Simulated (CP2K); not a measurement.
**C2H2S (ethynethiol): MP2/ccGRB-D (core potential, ngrids 4)**

What is the vertical singlet–triplet gap of C2H2S (ethynethiol) at MP2/ccGRB-D (core potential, ngrids 4)? 

Program for the calculation: CP2K 2026.2.

3 further runs of the same task are left out: 3 set aside as unsound or not needed. Runs told in other sessions of the task aren't counted.

### Step 1. The molecule

The species is C2H2S (5 atoms), meant as a singlet with charge 0. As SMILES, `C#CS`. Geometry: relaxed at PBE0-D4/def2-TZVP.

Bond lengths: C1–C2 1.204 Å, C2–S3 1.679 Å, C1–H4 1.064 Å, S3–H5 1.346 Å. Angles: C1–C2–S3 175.2°, C2–C1–H4 179.3°, C2–S3–H5 96.7°.

### Step 2. The energy at MP2/ccGRB-D (core potential, ngrids 4)

File molecule.pdb:

```
HETATM    1 C    MOL A   1      -1.197  -0.342   0.002  1.00  0.00           C
HETATM    2 C    MOL A   1       0.001  -0.224   0.026  1.00  0.00           C
HETATM    3 S    MOL A   1       1.679  -0.198   0.083  1.00  0.00           S
HETATM    4 H    MOL A   1      -2.257  -0.433  -0.022  1.00  0.00           H
HETATM    5 H    MOL A   1       1.824   1.123  -0.131  1.00  0.00           H
END
```

File job.inp:

```
&FORCE_EVAL
  METHOD QS
  &DFT
    BASIS_SET_FILE_NAME BASIS_ccGRB_UZH
    POTENTIAL_FILE_NAME POTENTIAL_UZH
    &QS
      METHOD GPW
      EPS_DEFAULT 1.0E-10
    &END QS
    &MGRID
      CUTOFF 350
      REL_CUTOFF 40
      NGRIDS 4
    &END MGRID
    &POISSON
      PERIODIC NONE
      POISSON_SOLVER MULTIPOLE
    &END POISSON
    &SCF
      SCF_GUESS ATOMIC
      EPS_SCF 5.0E-07
      MAX_SCF 30
      &OT
        MINIMIZER DIIS
        PRECONDITIONER FULL_ALL
      &END OT
      &OUTER_SCF
        EPS_SCF 5.0E-07
        MAX_SCF 5
      &END OUTER_SCF
    &END SCF
    &XC
      &XC_FUNCTIONAL NONE
      &END XC_FUNCTIONAL
      &HF
        FRACTION 1
        &SCREENING
          EPS_SCHWARZ 1.0E-09
        &END SCREENING
        &MEMORY
          MAX_MEMORY 1050
        &END MEMORY
      &END HF
      &WF_CORRELATION
        &MP2
          METHOD DIRECT_CANONICAL
        &END MP2
        MEMORY 900
      &END WF_CORRELATION
    &END XC
    &PRINT
      &MOMENTS
        PERIODIC F
        REFERENCE COM
        MAX_MOMENT 1
      &END MOMENTS
      &MO_CUBES
        NLUMO 3
        NHOMO -1
        WRITE_CUBE F
      &END MO_CUBES
      &HIRSHFELD OFF
      &END HIRSHFELD
    &END PRINT
  &END DFT
  &SUBSYS
    &CELL
      ABC 11.1 8.6 7.2
      PERIODIC NONE
    &END CELL
    &TOPOLOGY
      COORD_FILE_NAME molecule.pdb
      COORD_FILE_FORMAT PDB
      CONN_FILE_FORMAT OFF
      &CENTER_COORDINATES
      &END CENTER_COORDINATES
    &END TOPOLOGY
    &KIND C
      BASIS_SET ccGRB-D-q4
      POTENTIAL GTH-PBE-q4
    &END KIND
    &KIND S
      BASIS_SET ccGRB-D-q6
      POTENTIAL GTH-PBE-q6
    &END KIND
    &KIND H
      BASIS_SET ccGRB-D-q1
      POTENTIAL GTH-PBE-q1
    &END KIND
  &END SUBSYS
&END FORCE_EVAL

&GLOBAL
  PROJECT_NAME job
  RUN_TYPE ENERGY
  PRINT_LEVEL MEDIUM
&END GLOBAL
```

Started as:

```bash
OMP_NUM_THREADS=1 cp2k.psmp -i job.inp > job.out 2>&1
```

The program printed:

```text
CP2K| version string:                                       CP2K version 2026.2
[...]
 GLOBAL| Method name                                                        CP2K
[...]
 GLOBAL| Run type                                                         ENERGY
[...]
 DFT| Spin restricted Kohn-Sham (RKS) calculation                            RKS
 DFT| Multiplicity                                                             1
[...]
 DFT| Charge                                                                   0
[...]
 QS| Method:                                                                 GPW
[...]
 QS| Density cutoff [a.u.]:                                                175.0
[...]
 QS| Relative density cutoff [a.u.]:                                        20.0
[...]
                             - Atoms:                                          5
[...]
                             - Spherical basis functions:                     49
[...]
 Number of electrons:                                                         16
[...]
     1 OT DIIS     0.15E+00    0.7     0.15511422       -20.8883274972 -2.09E+01
[...]
    17 OT DIIS     0.15E+00    0.2     0.00000026       -22.0530982917 -2.09E-11
  *** SCF run converged in    17 steps ***
[...]
  Overlap energy of the core charge distribution:               0.00001493023490
  Self energy of the core charge distribution:                -53.64897492552706
  Core Hamiltonian energy:                                     14.26771602691852
  Hartree energy:                                              23.07637870500093
  Exchange-correlation energy:                                  0.00000000000000
  Hartree-Fock Exchange energy:                                -5.74823302832066
  Total energy:                                               -22.05309829169336
[...]
                     Mulliken Population Analysis
 #  Atom  Element  Kind  Atomic population                           Net charge
       1     C        1          4.095649                             -0.095649
       2     C        1          4.055054                             -0.055054
       3     S        2          6.013255                             -0.013255
       4     H        3          0.923643                              0.076357
       5     H        3          0.912398                              0.087602
 # Total charge                             16.000000                  0.000000
[...]
  Dipole moment [Debye]
    X= -0.2374199E+00 Y=  0.1007708E+01 Z= -0.1780988E+00  Total=      1.0505060
[...]
 WARNING : did not converge in ot_eigensolver
 number of iterations          299  exceeded maximum
 current gradient / target gradient   5.8926019451828113E-005  /    1.0000000000000001E-005
[...]
 HOMO - LUMO gap [eV] :   13.168917
[...]
 ENERGY| Total FORCE_EVAL ( QS ) energy [hartree]            -22.428896847866760
[...]
```

Run time: 6.3 s. Hardware: 1 thread of Arm Neoverse V1, shared host; peak memory 0.45 GiB.

### Step 3. The triplet at the same level

molecule.pdb is that of step 2.

File mol.inp:

```
&FORCE_EVAL
 METHOD QS
 &DFT
  BASIS_SET_FILE_NAME BASIS_ccGRB_UZH
  POTENTIAL_FILE_NAME POTENTIAL_UZH
  MULTIPLICITY 3
  UKS T
  ! Quickstep
  &QS
   METHOD GPW
   EPS_DEFAULT 1.0E-10
  &END QS
  ! real-space grids
  &MGRID
   CUTOFF 350
   REL_CUTOFF 40
   NGRIDS 4
  &END MGRID
  ! no periodic images
  &POISSON
   PERIODIC NONE
   POISSON_SOLVER MULTIPOLE
  &END POISSON
  ! SCF settings
  &SCF
   SCF_GUESS ATOMIC
   EPS_SCF 5.0E-07
   MAX_SCF 60
   ADDED_MOS 3
   &DIAGONALIZATION
    ALGORITHM STANDARD
   &END DIAGONALIZATION
   &MIXING
    METHOD DIRECT_P_MIXING
    ALPHA 0.4
   &END MIXING
  &END SCF
  ! exchange and correlation
  &XC
   &XC_FUNCTIONAL NONE
   &END XC_FUNCTIONAL
   ! exact exchange
   &HF
    FRACTION 1
    &SCREENING
     EPS_SCHWARZ 1.0E-09
    &END SCREENING
    &MEMORY
     MAX_MEMORY 1050
    &END MEMORY
   &END HF
   &WF_CORRELATION
    &MP2
     METHOD DIRECT_CANONICAL
    &END MP2
    MEMORY 900
   &END WF_CORRELATION
  &END XC
  ! extra output
  &PRINT
   &MOMENTS
    PERIODIC F
    REFERENCE COM
    MAX_MOMENT 1
   &END MOMENTS
   &MO ON
    ENERGIES T
    OCCUPATION_NUMBERS T
    NDIGITS 6
    &EACH
     QS_SCF 0
    &END EACH
    ADD_LAST NUMERIC
   &END MO
   &HIRSHFELD OFF
   &END HIRSHFELD
  &END PRINT
 &END DFT
 &SUBSYS
  ! box in angstrom
  &CELL
   ABC 11.1 8.6 7.2
   PERIODIC NONE
  &END CELL
  &TOPOLOGY
   COORD_FILE_NAME molecule.pdb
   COORD_FILE_FORMAT PDB
   CONN_FILE_FORMAT OFF
   &CENTER_COORDINATES
   &END CENTER_COORDINATES
  &END TOPOLOGY
  &KIND C
   BASIS_SET ccGRB-D-q4
   POTENTIAL GTH-PBE-q4
  &END KIND
  &KIND S
   BASIS_SET ccGRB-D-q6
   POTENTIAL GTH-PBE-q6
  &END KIND
  &KIND H
   BASIS_SET ccGRB-D-q1
   POTENTIAL GTH-PBE-q1
  &END KIND
 &END SUBSYS
&END FORCE_EVAL

&GLOBAL
 PROJECT mol
 RUN_TYPE ENERGY
 PRINT_LEVEL MEDIUM
&END GLOBAL
```

Started as:

```bash
OMP_NUM_THREADS=1 cp2k.psmp mol.inp > mol.out
```

The program printed:

```text
CP2K| version string:                                       CP2K version 2026.2
[...]
 GLOBAL| Method name                                                        CP2K
[...]
 GLOBAL| Run type                                                         ENERGY
[...]
 DFT| Spin unrestricted (spin-polarized) Kohn-Sham calculation               UKS
 DFT| Multiplicity                                                             3
[...]
 DFT| Charge                                                                   0
[...]
 QS| Method:                                                                 GPW
[...]
 QS| Density cutoff [a.u.]:                                                175.0
[...]
 QS| Relative density cutoff [a.u.]:                                        20.0
[...]
                             - Atoms:                                          5
[...]
                             - Spherical basis functions:                     49
[...]
 Number of electrons:                                                          9
[...]
     1 P_Mix/Diag. 0.40E+00    0.7     0.64805660       -22.1652588445 -2.22E+01
[...]
    44 DIIS/Diag.  0.31E-06    0.3     0.00000021       -21.8741128486 -3.73E-13
  *** SCF run converged in    44 steps ***
[...]
  Overlap energy of the core charge distribution:               0.00001493023490
  Self energy of the core charge distribution:                -53.64897492552706
  Core Hamiltonian energy:                                     14.55916111738612
  Hartree energy:                                              23.01263339677624
  Exchange-correlation energy:                                  0.00000000000000
  Hartree-Fock Exchange energy:                                -5.79694736746719
  Total energy:                                               -21.87411284859699
[...]
  Ideal and single determinant S**2 :                    2.000000       2.034443
[...]
                     Mulliken Population Analysis
 #  Atom  Element  Kind  Atomic population (alpha,beta) Net charge  Spin moment
       1     C        1         2.683080     1.433369    -0.116450     1.249711
       2     C        1         2.335467     1.748899    -0.084366     0.586569
       3     S        2         3.044328     2.891089     0.064584     0.153239
       4     H        3         0.409627     0.501546     0.088827    -0.091920
       5     H        3         0.527498     0.425098     0.047404     0.102401
 # Total charge and spin        9.000000     7.000000    -0.000000     2.000000
[...]
  Dipole moment [Debye]
    X= -0.3602324E-01 Y=  0.7489102E+00 Z= -0.1271697E+00  Total=      0.7604842
[...]
 ENERGY| Total FORCE_EVAL ( QS ) energy [hartree]            -22.209547056098980
[...]
```

Run time: 16 s. Hardware: 1 thread of Arm Neoverse V1, shared host; peak memory 0.47 GiB.

### Step 4. Results

At MP2/ccGRB-D (core potential, ngrids 4):

```
                                                           quantity         value
                                              singlet: total energy  -22.42890 Eh
   singlet: dipole moment (of the density that the program reports)        1.05 D
                       singlet: HOMO energy (Hartree–Fock orbitals)      -9.49 eV
                       singlet: LUMO energy (Hartree–Fock orbitals)       3.67 eV
                     singlet: HOMO–LUMO gap (Hartree–Fock orbitals)      13.17 eV
                                        singlet: correlation energy    -375.8 mEh
                                              triplet: total energy  -22.20955 Eh
   triplet: dipole moment (of the density that the program reports)        0.76 D
triplet: HOMO energy (Hartree–Fock orbitals) (highest over α and β)      -4.90 eV
 triplet: LUMO energy (Hartree–Fock orbitals) (lowest over α and β)      -0.13 eV
                                        triplet: correlation energy    -335.4 mEh
                         triplet: ⟨S²⟩ of the reference determinant         2.034
                   vertical energy of the triplet above the singlet      5.969 eV
```

At this shape the triplet lies 5.97 eV (576 kJ/mol) above the singlet.
